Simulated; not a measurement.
## Molecular dynamics of CH$_{3}$ClF

Input file:

```yaml
crystal:
  periodic: [false, false, false]
  atoms:
    - { symbol: H, position_ang: [-0.6613, -0.008, -0.4399] }
    - { symbol: C, position_ang: [0.4962, 0.0541, 0.3229] }
    - { symbol: F, position_ang: [0.7442, -1.1995, 0.7245] }
    - { symbol: Cl, position_ang: [-2.1082, 0.0546, -1.4286] }
    - { symbol: H, position_ang: [0.2564, 0.6906, 1.1684] }
    - { symbol: H, position_ang: [1.2728, 0.4082, -0.3473] }
magnetization:
  spin_polarized: true
  initial_magnetization: 1
basis:
  gaussian: { orbitals: def2-SVP }
hamiltonian:
  xc: pbe
  dispersion: d4
md:
  timestep: 0.5
  n_steps: 150
  ensemble: nve
  temperature: 1000.0
  initial_velocities: maxwell_boltzmann
  seed: 420909
```

Launched with:

```bash
$ dft run input.yaml --threads 1 --pin off --max-ram 2048MiB --backend cpu --events-out ev --progress --plain --runs-dir out
```

It starts from a rough guess of a transition structure, not a stationary point.

Output, in part (step lines, the closing report, with atoms numbered from 0):

```
md step     0: t =     0.00 fs  T =  1000.0 K  F+E_penalty+E_count = -16307.16036305 eV  E_kin = 0.517040 eV  conserved = -16306.64332306 eV  (73 SCF iters)
[... lines left out ...]
Total energy: -16306.92913822 eV, -599.2685925961 hartree
Atom 0 at    -0.774506    -0.005936    -0.700257 Å, force    -0.708314     0.097421     0.058766 eV/Å
Atom 1 at     0.441372     0.072857     0.312178 Å, force     0.247658     1.150864    -0.720520 eV/Å
Atom 2 at     0.694813    -1.204122     0.684200 Å, force    -0.297125     1.223479     0.346540 eV/Å
Atom 3 at    -2.051153     0.045200    -1.386298 Å, force     0.717700    -0.029116     0.326106 eV/Å
Atom 4 at     0.165059     0.944787     1.125919 Å, force     0.706794    -2.341883    -1.577158 eV/Å
Atom 5 at     1.055222     0.346166    -0.644838 Å, force    -0.666713    -0.100764     1.566265 eV/Å
Dipole moment:     0.506900     0.226798     0.270290 e Å
```

The steps, from the saved trajectory:

```tsv
time (fs)	T (K)	potential energy less start (eV)	conserved less start (meV/atom)
0	1000	0.000	0.00
2.5	572	0.225	0.61
5	712	0.150	0.22
7.5	520	0.252	0.66
10	1232	-0.119	0.10
12.5	1090	-0.045	0.34
15	1004	-0.001	0.20
17.5	949	0.029	0.34
20	855	0.078	0.53
22.5	1072	-0.037	-0.04
25	601	0.210	0.64
27.5	785	0.112	0.13
30	419	0.303	0.55
32.5	622	0.197	0.19
35	310	0.360	0.61
37.5	796	0.106	0.01
40	823	0.093	0.20
42.5	381	0.324	0.69
45	960	0.019	-0.30
47.5	625	0.198	0.65
50	746	0.132	0.13
52.5	287	0.372	0.65
55	695	0.159	0.25
57.5	683	0.166	0.37
60	832	0.087	0.11
62.5	713	0.151	0.44
65	674	0.172	0.55
67.5	1068	-0.035	-0.05
70	752	0.133	0.71
72.5	1044	-0.022	0.06
75	560	0.231	0.64
```

All steps were run. The conserved energy stayed within 0.85 meV per atom of its start (net change 0.64 meV per atom), so the integration is sound. A run of 0.075 ps of so small a system gives no equilibrium averages.

The planned step would form H1–Cl4 and break H1–C2. These pairs go: H1–Cl4 1.75 → 1.45 Å, H1–C2 1.39 → 1.58 Å. In the last frame they stand as after the step (other bonds may differ from the relaxed reactants and products). These pairs come and go: their bonding changes 9 times, last at 48 of 75 fs, so the outcome isn't settled. It ends as CH2F + ClH. Pairs count as bonded within 1.25 times the sum of covalent radii (0.12 Å more for H–H).

Last frame:

```xyz
6
Properties=species:S:1:pos:R:3
H -0.774 -0.006 -0.700
C 0.441 0.073 0.312
F 0.695 -1.204 0.684
Cl -2.051 0.045 -1.386
H 0.165 0.945 1.126
H 1.055 0.346 -0.645
```

Run time: 4.8 min on 1 thread of Arm Neoverse V1, with other jobs on the host, peak memory 0.11 GiB.
